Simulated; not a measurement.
System: HgI (I4/mmm, No. 139). Method: PBE-D3(BJ) (PAW).

Numerical settings: plane-wave cutoff 520 eV, scalar-relativistic PAW data made under PBE.

Computed at the level's own relaxed cell.

Problem. Give the computed lattice constant a and lattice parameter c.

Solution. 
lattice constant a: 4.865 Å
lattice parameter c: 11.777 Å

Spin–orbit coupling is not included; it can shift volumes and moduli of such heavy elements.

Static lattice: no zero-point or thermal effects.

It cost about 2.8 core-minutes (a rough figure) of CPU time.

The program is a code for electronic structure.
